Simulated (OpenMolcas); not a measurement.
# doublet MgO+, step by step

Wanted: a single-point energy (UHF/STO-3G), then the energy (CASSCF(3,3)/STO-3G), then the energy (CASPT2(3,3)/STO-3G), then a single-point energy (SC-NEVPT2(3,3)/STO-3G), then the energy (MRCI(3,3)/STO-3G) of doublet MgO+. 

Program for the calculation: OpenMolcas 26.06.

1 further run of the same task is left out (for a known fault of the program).

## Step 1: The molecule

The species is MgO+ (2 atoms), meant as a doublet with charge +1. As SMILES of the parent species, `[O]=[Mg]`. Geometry: a GFN2-xTB relaxation, a rough one for these elements and not checked as a minimum. That shape belongs to the parent species and isn't relaxed for this state.

Bond lengths: O1–Mg2 1.642 Å.

## Step 2: The energy at UHF/STO-3G (run 1)

step1.inp reads:

```
* MgO Hartree-Fock
&GATEWAY
BasLib = $CurrDir
BasisSet
O.STO-3G....
O1 0.000000 0.000000 0.000000 angstrom
End of Basis
BasisSet
Mg.STO-3G....
Mg2 0.000000 0.000000 1.641970 angstrom
End of Basis
&SEWARD
&SCF
UHF
Charge = 1
Spin = 2
Scramble = 0.25
PrOrbitals = 1 1
```

The basis set STO-3G is read from a file made from the Basis Set Exchange's data (not shown).

Run with:

```bash
export MOLCAS_MEM=1860
pymolcas step1.inp > step1.log
```

The log of the run:

```text
--- Start Module: gateway ---
[...]
--- Stop Module: gateway /rc=_RC_ALL_IS_WELL_ ---
--- Start Module: seward ---
[...]
      Basis functions           14
--- Stop Module: seward /rc=_RC_ALL_IS_WELL_ ---
--- Start Module: scf ---
[...]
       Convergence after  19 Iterations
[...]
::    Total SCF energy                               -270.7771710662
[...]
      Total spin, S                                     0.5410265951
[...]
      Total electronic charge=   19.000000
      Total            charge=    1.000000
[...]
      Dipole Moment (debye):
      Origin of the operator (angstrom)=    0.0000    0.0000    0.9851
                   X=  1.2247E-06               Y=  1.5340E-04               Z=  6.9430E+00           Total=  6.9430E+00
      Center of Charge (angstrom)
[...]
--- Stop Module: scf /rc=_RC_ALL_IS_WELL_ ---
[...]
```

Run time: 1.9 s. Hardware: 1 thread of Arm Neoverse V1, shared host; peak memory 0.37 GiB.

## Step 3: The energy at CASSCF(3,3)/STO-3G (run 2)

step2.inp reads:

```
&GATEWAY
  BasLib=$CurrDir
  BasisSet
  O.STO-3G....
  O1 0.000000 0.000000 0.000000 angstrom
  End of Basis
  BasisSet
  Mg.STO-3G....
  Mg2 0.000000 0.000000 1.641970 angstrom
  End of Basis

&SEWARD

&RASSCF
  FileOrb=$CurrDir/step1.UnaOrb
  Spin=2
  Nactel=3 0 0
  Inactive=8
  Ras2=3
  OrbListing=Nothing
  OrbAppear=Compact
```

The basis set STO-3G is read from a file made from the Basis Set Exchange's data (not shown).

Run with:

```bash
export MOLCAS_MEM=1860
pymolcas step2.inp > step2.log
```

The log of the run:

```text
--- Start Module: gateway ---
[...]
--- Stop Module: gateway /rc=_RC_ALL_IS_WELL_ ---
--- Start Module: seward ---
[...]
      Basis functions           14
--- Stop Module: seward /rc=_RC_ALL_IS_WELL_ ---
--- Start Module: rasscf ---
[...]
      Number of active orbitals                  3
[...]
      Spin quantum number                      0.5
[...]
      Active orbitals                            3
[...]
      Number of CSFs                             8
[...]
      Number of root(s) required                 1
[...]
      Convergence after 14 iterations
[...]
      printout of CI-coefficients larger than  0.05 for root  1
      energy=    -270.797803
      conf/sym  111     Coeff  Weight
             1  2u0  -0.97920 0.95884
             4  udu   0.08673 0.00752
             6  uud   0.05008 0.00251
             8  0u2  -0.17643 0.03113
      Natural orbitals and occupation numbers for root  1
      sym 1:   1.927715   1.000000   0.072285
      ************************************************************************************************************************
      *                                                    Final results                                                     *
[...]
::    RASSCF root number  1 Total energy:   -270.79780308
[...]
      Total electronic charge=   19.000000
      Total            charge=    1.000000
[...]
      Dipole Moment (debye):
      Origin of the operator (angstrom)=    0.0000    0.0000    0.9851
                   X=  2.8907E-05               Y=  8.2289E-05               Z=  6.2920E+00           Total=  6.2920E+00
      Center of Charge (angstrom)
[...]
--- Stop Module: rasscf /rc=_RC_ALL_IS_WELL_ ---
[...]
```

Run time: 1.9 s. Hardware: 1 thread of Arm Neoverse V1, shared host; peak memory 0.37 GiB.

## Step 4: The energy at CASPT2(3,3)/STO-3G (run 3)

step3.input reads:

```
* MgO CASPT2

&GATEWAY
 BasLib=$CurrDir
 BasisSet
 O.STO-3G....
 O1 0.000000 0.000000 0.000000 angstrom
 End of Basis
 BasisSet
 Mg.STO-3G....
 Mg2 0.000000 0.000000 1.641970 angstrom
 End of Basis

&SEWARD

&RASSCF
 FileOrb=$CurrDir/step2.RasOrb
 Spin=2
 Nactel=3 0 0
 Inactive=8
 Ras2=3
 OrbListing=Nothing
 OrbAppear=Compact

&CASPT2
 Imaginary=0.1
 Frozen=2
```

The basis set STO-3G is read from a file made from the Basis Set Exchange's data (not shown).

Run with:

```bash
export MOLCAS_MEM=1860
pymolcas step3.input > step3.log
```

The log of the run:

```text
--- Start Module: gateway ---
[...]
--- Stop Module: gateway /rc=_RC_ALL_IS_WELL_ ---
[...]
      Basis functions           14
[...]
--- Start Module: rasscf ---
[...]
      Number of active orbitals                  3
[...]
      Spin quantum number                      0.5
[...]
      Active orbitals                            3
[...]
      Number of CSFs                             8
[...]
      Number of root(s) required                 1
[...]
      Convergence after  4 iterations
[...]
      printout of CI-coefficients larger than  0.05 for root  1
      energy=    -270.797803
      conf/sym  111     Coeff  Weight
             1  2u0  -0.97921 0.95885
             4  udu   0.08673 0.00752
             6  uud   0.05007 0.00251
             8  0u2  -0.17642 0.03112
      Natural orbitals and occupation numbers for root  1
      sym 1:   1.927724   1.000000   0.072276
      ************************************************************************************************************************
      *                                                    Final results                                                     *
[...]
::    RASSCF root number  1 Total energy:   -270.79780308
[...]
      Total electronic charge=   19.000000
      Total            charge=    1.000000
[...]
      Dipole Moment (debye):
      Origin of the operator (angstrom)=    0.0000    0.0000    0.9851
                   X=  1.8788E-05               Y=  5.5212E-05               Z=  6.2921E+00           Total=  6.2921E+00
      Center of Charge (angstrom)
[...]
--- Stop Module: rasscf /rc=_RC_ALL_IS_WELL_ ---
--- Start Module: caspt2 ---
[...]
 ###    WARNING: User changed nr of frozen orbitals.                         ###
 ###############################################################################
[...]
      E2 (Variational):          -0.0299806761
      Total energy:            -270.8277837577
[...]
      Reference weight:           0.98891
[...]
::    CASPT2 Root  1     Total energy:   -270.82778376
[...]
--- Stop Module: caspt2 /rc=_RC_ALL_IS_WELL_ ---
[...]
```

Run time: 1.8 s. Hardware: 1 thread of Arm Neoverse V1, shared host; peak memory 0.37 GiB.

## Step 5: The energy at SC-NEVPT2(3,3)/STO-3G (run 4)

step4.inp reads:

```
* MgO NEVPT2
>>> EXPORT MOLCAS_PRINT=2

&gateway
  baslib=$CurrDir
  basisset
  O.STO-3G....
  O1 0.000000 0.000000 0.000000 angstrom
  End of Basis
  basisset
  Mg.STO-3G....
  Mg2 0.000000 0.000000 1.641970 angstrom
  End of Basis

&seward

&rasscf
  fileorb=$CurrDir/step2.RasOrb
  spin=2
  nactel=3 0 0
  inactive=8
  ras2=3
  orblisting=Nothing
  orbappear=Compact

&caspt2
  sc-nevpt2
  frozen=2
```

The basis set STO-3G is read from a file made from the Basis Set Exchange's data (not shown).

Run with:

```bash
export MOLCAS_MEM=1860
pymolcas step4.inp > step4.log
```

The log of the run:

```text
--- Start Module: gateway ---
[...]
--- Stop Module: gateway /rc=_RC_ALL_IS_WELL_ ---
[...]
      Basis functions           14
[...]
--- Start Module: rasscf ---
[...]
      Number of active orbitals                  3
[...]
      Spin quantum number                      0.5
[...]
      Active orbitals                            3
[...]
      Number of CSFs                             8
[...]
      Number of root(s) required                 1
[...]
      Convergence after  4 iterations
[...]
      printout of CI-coefficients larger than  0.05 for root  1
      energy=    -270.797803
      conf/sym  111     Coeff  Weight
             1  2u0  -0.97921 0.95885
             4  udu   0.08673 0.00752
             6  uud   0.05007 0.00251
             8  0u2  -0.17642 0.03112
      Natural orbitals and occupation numbers for root  1
      sym 1:   1.927724   1.000000   0.072276
      ************************************************************************************************************************
      *                                                    Final results                                                     *
[...]
::    RASSCF root number  1 Total energy:   -270.79780308
[...]
      Total electronic charge=   19.000000
      Total            charge=    1.000000
[...]
      Dipole Moment (debye):
      Origin of the operator (angstrom)=    0.0000    0.0000    0.9851
                   X=  1.8788E-05               Y=  5.5212E-05               Z=  6.2921E+00           Total=  6.2921E+00
      Center of Charge (angstrom)
[...]
--- Stop Module: rasscf /rc=_RC_ALL_IS_WELL_ ---
--- Start Module: caspt2 ---
[...]
 ###    WARNING: User changed nr of frozen orbitals.                         ###
 ###############################################################################
[...]
      E2 (Variational):          -0.0315699462
[...]
      E2 (Variational):          -0.0312805618
      Total energy:            -270.8290836434
[...]
      Reference weight:           0.98728
[...]
::    SC-NEVPT2 Root  1     Total energy:   -270.82908364
[...]
--- Stop Module: caspt2 /rc=_RC_ALL_IS_WELL_ ---
[...]
```

Wall time 1.8 s (1 thread of Arm Neoverse V1, shared host); peak memory 0.37 GiB.

## Step 6: The energy at MRCI(3,3)/STO-3G (run 5)

step5.input reads:

```
* MgO MRCI
>>> EXPORT MOLCAS_PRINT=2

&GATEWAY
 BasLib
 $CurrDir
 BasisSet
 O.STO-3G....
 O1 0.000000 0.000000 0.000000 angstrom
 End of Basis
 BasisSet
 Mg.STO-3G....
 Mg2 0.000000 0.000000 1.641970 angstrom
 End of Basis

&SEWARD

&RASSCF
 FileOrb
 $CurrDir/step2.RasOrb
 Spin
 2
 Nactel
 3 0 0
 Inactive
 8
 Ras2
 3
 OrbListing
 Nothing
 OrbAppear
 Compact

&MOTRA
 LumOrb
 Frozen
 2

&GUGA
 Electrons
 15
 Spin
 2
 Inactive
 6
 Active
 3
 CIAll
 1

&MRCI
 SDCI
```

The basis set STO-3G is read from a file made from the Basis Set Exchange's data (not shown).

Run with:

```bash
export MOLCAS_MEM=1860
pymolcas step5.input > step5.log
```

The log of the run:

```text
--- Start Module: gateway ---
[...]
--- Stop Module: gateway /rc=_RC_ALL_IS_WELL_ ---
[...]
      Basis functions           14
[...]
      Number of active orbitals                  3
[...]
      Spin quantum number                      0.5
[...]
      Active orbitals                            3
[...]
      Number of CSFs                             8
[...]
      Number of root(s) required                 1
[...]
      Convergence after  4 iterations
[...]
      printout of CI-coefficients larger than  0.05 for root  1
      energy=    -270.797803
      conf/sym  111     Coeff  Weight
             1  2u0  -0.97921 0.95885
             4  udu   0.08673 0.00752
             6  uud   0.05007 0.00251
             8  0u2  -0.17642 0.03112
      Natural orbitals and occupation numbers for root  1
      sym 1:   1.927724   1.000000   0.072276
      ************************************************************************************************************************
      *                                                    Final results                                                     *
[...]
::    RASSCF root number  1 Total energy:   -270.79780308
[...]
      Dipole Moment (debye):
      Origin of the operator (angstrom)=    0.0000    0.0000    0.9851
                   X=  1.8788E-05               Y=  5.5212E-05               Z=  6.2921E+00           Total=  6.2921E+00
      Center of Charge (angstrom)
[...]
      *** WARNING: Default frozen orbitals is overwritten by user input.
      *** Default values:   3
[...]
--- Start Module: guga ---
[...]
--- Stop Module: guga /rc=_RC_ALL_IS_WELL_ ---
--- Start Module: mrci ---
[...]
       (But an ACPF correction will be computed)
       USE THE DEFAULT ACPF G-VALUE GFAC=  0.13333333333333333
[...]
                      CI ENERGY:  -270.83522546
[...]
                ACPF CORRECTION:    -0.00099470
[...]
      Total electronic charge=   19.000000
      Total            charge=    1.000000
[...]
     ACPF CORRECTION:     -0.00099470
[...]
  CI State   1     Total energy:   -270.83522546     QDav:     -0.00115245     QACPF:     -0.00099470
[...]
--- Stop Module: mrci /rc=_RC_ALL_IS_WELL_ ---
[...]
```

Wall time 2.2 s (1 thread of Arm Neoverse V1, shared host); peak memory 0.37 GiB.

## Step 7: Summary of results

| quantity | value |
| --- | --- |
| run 1, UHF/STO-3G: total energy | -270.77717 Eh |
| run 1, UHF/STO-3G: HOMO energy (highest over α and β) | -13.51 eV |
| run 1, UHF/STO-3G: LUMO energy (lowest over α and β) | -1.60 eV |
| run 1, UHF/STO-3G: ⟨S²⟩ | 0.834 |
| run 2, CASSCF(3,3)/STO-3G: total energy | -270.79780 Eh |
| run 3, CASPT2(3,3)/STO-3G: total energy | -270.82778 Eh |
| run 4, SC-NEVPT2(3,3)/STO-3G: total energy | -270.82908 Eh |
| run 5, MRCI(3,3)/STO-3G: total energy | -270.83523 Eh |
